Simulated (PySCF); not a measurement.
# P2H2 (phosphanylidenephosphane) at FCI/STO-3G

What is the vertical ionisation energy of P2H2 (phosphanylidenephosphane) at FCI/STO-3G? Input form: a Python script.

The results are computed with PySCF 2.14.0.

8 further runs of the same task are left out: 8 set aside as unsound or not needed.

### Step 1. The system as given

The species is P2H2 (4 atoms), meant as a singlet with charge 0. As SMILES, `[H]/P=P/[H]`. The coordinates come from a GFN2-xTB relaxation.

Bond lengths: P1–P2 2.016 Å, P1–H3 1.403 Å, P2–H4 1.403 Å. Angles: P1–P2–H4 94.8°, P2–P1–H3 94.8°.

### Step 2. A single-point energy at FCI/STO-3G

File job.py:

```python
from pyscf import gto, mcscf
from pyscf import fci

mol = gto.M(
    atom=[
    ('P', (-0.024370, -1.003630, 0.088350)),
    ('P', (0.024420, 1.003540, -0.088260)),
    ('H', (1.037260, -1.067570, 1.003320)),
    ('H', (-1.037310, 1.067660, -1.003410)),
],
    max_memory=1860,
    basis='sto-3g',
    verbose=3,
    spin=0,
)

mf = mol.RHF()
mf.conv_tol = 1e-10
mf.kernel()
if not mf.converged:
    mf = mf.newton().run(mf.mo_coeff, mf.mo_occ)

cas = mcscf.CASCI(mf, mf.mo_coeff.shape[-1] - 10, (mol.nelec[0] - 10, mol.nelec[1] - 10))  # full CI above the frozen core
cas.fcisolver = fci.direct_spin0.FCI(mol)  # even spin states alone
cas.kernel()
print('<S^2> = %.4f' % cas.fcisolver.spin_square(cas.ci, cas.ncas, cas.nelecas)[0])
e_tot = cas.e_tot
print(f'total energy: {e_tot:.8f} hartree')
```

Started as:

```bash
OMP_NUM_THREADS=1 python job.py
```

The log of the run:

```text
converged SCF energy = -674.920235966183
CASCI E = -675.052183876425  E(CI) = -26.1709193596130  S^2 = 0.0000000
<S^2> = 0.0000
total energy: -675.05218388 hartree
```

Wall time 0.5 s (1 thread of AMD EPYC 9R45 (Zen 5), shared host); peak memory 0.13 GiB.

### Step 3. The doublet cation

File calc.py:

```python
from pyscf import gto, scf, mcscf

system = gto.M(
    atom='P -0.024370 -1.003630 0.088350; P 0.024420 1.003540 -0.088260; H 1.037260 -1.067570 1.003320; H -1.037310 1.067660 -1.003410',
    spin=1,
    verbose=3,
    basis='sto-3g',
    charge=1,
    max_memory=1860,
)

calc0 = scf.ROHF(system)
calc0.conv_tol = 1e-10
calc0.kernel()
if not calc0.converged:
    calc0 = calc0.newton().run(calc0.mo_coeff, calc0.mo_occ)

cas = mcscf.CASCI(calc0, calc0.mo_coeff.shape[-1] - 10, (system.nelec[0] - 10, system.nelec[1] - 10))  # full CI above the frozen core
cas.fix_spin_(ss=0.75)
cas.kernel()
e_final = cas.e_tot
print('E(%s) = %.9f' % ('FCI', e_final))
```

Started as:

```bash
OMP_NUM_THREADS=1 python calc.py
```

The log of the run:

```text
converged SCF energy = -674.692989801648
CASCI E = -674.811665437095  E(CI) = -25.9269474849256  S^2 = 0.7500000
E(FCI) = -674.811665437
```

Wall time 0.62 s (1 thread of AMD EPYC 9R45 (Zen 5), shared host); peak memory 0.13 GiB.

### Step 4. Summary of results

Level: FCI/STO-3G, 10 core orbitals frozen.

| quantity | value |
| --- | --- |
| singlet P2H2: total energy | -675.05218 Eh |
| singlet P2H2: dipole moment (Hartree–Fock density) | 0.00 D |
| singlet P2H2: HOMO energy (Hartree–Fock orbitals) | -5.86 eV |
| singlet P2H2: LUMO energy (Hartree–Fock orbitals) | 4.98 eV |
| singlet P2H2: HOMO–LUMO gap (Hartree–Fock orbitals) | 10.84 eV |
| singlet P2H2: correlation energy (10 core orbitals frozen) | -131.9 mEh |
| doublet cation: total energy | -674.81167 Eh |
| doublet cation: correlation energy (10 core orbitals frozen) | -118.7 mEh |
| vertical ionisation energy (to the doublet cation) | 6.545 eV |

What this shows: In a minimal basis such a difference can be off by several eV, whatever the method. Mulliken charges (singlet P2H2) of the mean-field density run from -0.13 on H4 to +0.13 on P2.
